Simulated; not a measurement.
A made-up structure of C2H4OS, closed shell:

| atom | x (Å) | y (Å) | z (Å) |
| --- | --- | --- | --- |
| S1 | -1.5607 | 0.6363 | -0.6639 |
| C2 | 0.0001 | 0.3911 | 0.1503 |
| C3 | 0.4980 | -0.9715 | 0.2923 |
| O4 | 1.1042 | -0.0555 | -0.6039 |
| H5 | -1.3171 | 1.8921 | -1.0737 |
| H6 | 1.7670 | -0.0477 | -1.3122 |
| H7 | 1.0867 | -1.2372 | 1.1660 |
| H8 | -0.0519 | -1.7825 | -0.1790 |

It is relaxed with PBE-D4/def2-SVP and then PBE0-D4/def2-TZVP. Atoms count as bonded within 1.22 times the sum of their covalent radii (H–H: 0.88 Å). The end point is not checked to be a true minimum.

(1) Does its bonding change? (Judge from chemistry; the calculation decides.)

## Answers

(1) Computed: Yes. Formed: none; broken: C2–O4.

Where it ends: The first stage lowers the energy by 2.80 eV in 18 steps. It ends as C₂H₄OS ([OH][CH2][C][SH]):
S1  (-1.639, 0.661, -0.096)
C2  (-0.064, 0.474, -0.544)
C3  (0.574, -0.761, -0.061)
O4  (1.915, -0.875, -0.469)
H5  (-1.896, 1.849, -0.687)
H6  (2.097, -0.083, -0.988)
H7  (0.528, -0.800, 1.041)
H8  (0.012, -1.639, -0.420)
(Å)

Labels in which every atom is bracketed show which atoms are joined, not bond orders.

For scale, one of the runs: PBE0-D4/def2-TZVP relaxation, 154 basis functions, launched by `dft run in.yaml --threads 2 --pin off --events-out ev --progress --plain --max-ram 4352MiB`. The run took about 27 s on 2 CPU threads of an Arm Neoverse V1 (shared host).
